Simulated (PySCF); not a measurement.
Gas-phase reaction: 2 SiH₄ + C₄H₈ (1-butene) + 2 SiO₂ + 4 H₂ → 4 H₃SiOCH₃

Computed with PySCF and rigid-rotor harmonic-oscillator thermochemistry at 1 bar. S°(298 K) at PBE0/def2-TZVP differs from the NASA 1993 table for C₄H₈ (1-butene) (-15 J/mol/K); whether the harmonic model or the table's entry is off was not settled. † marks an energy on the PBE0/def2-TZVP geometry and frequencies; other levels use their own. 6-31G* has spherical d functions here. All species are closed-shell singlets. B3LYP is the form with VWN-RPA correlation. The harmonic model lacks anharmonicity and excited electronic states, which grow with temperature; levels with a mode under 35 cm⁻¹ are left out. Internal rotation in C₄H₈ (1-butene), H₃SiOCH₃ is treated as a harmonic vibration of one conformer, which makes the entropy rough.

ΔH° and ΔS° at 298 K: B3LYP/6-31G* -560 kJ, -505 J/K; B3LYP/def2-TZVP† -492 kJ, -492 J/K; BLYP/def2-TZVP† -372 kJ, -492 J/K; M06-2X/def2-TZVP† -582 kJ, -492 J/K.

Q: With the heat capacities included, give log10 K (1 bar) at 500, 1400, 1600, 1800, 2000 K from B3LYP/6-31G*, B3LYP/def2-TZVP†, BLYP/def2-TZVP†, M06-2X/def2-TZVP†.

A: 
| T (K) | B3LYP/6-31G* | B3LYP/def2-TZVP† | BLYP/def2-TZVP† | M06-2X/def2-TZVP† |
|---|---|---|---|---|
| 500 | 31.7 | 25.3 | 12.8 | 34.7 |
| 1400 | -6.7 | -8.5 | -13.0 | -5.1 |
| 1600 | -9.3 | -10.8 | -14.7 | -7.8 |
| 1800 | -11.3 | -12.5 | -15.9 | -9.9 |
| 2000 | -12.8 | -13.8 | -16.9 | -11.5 |
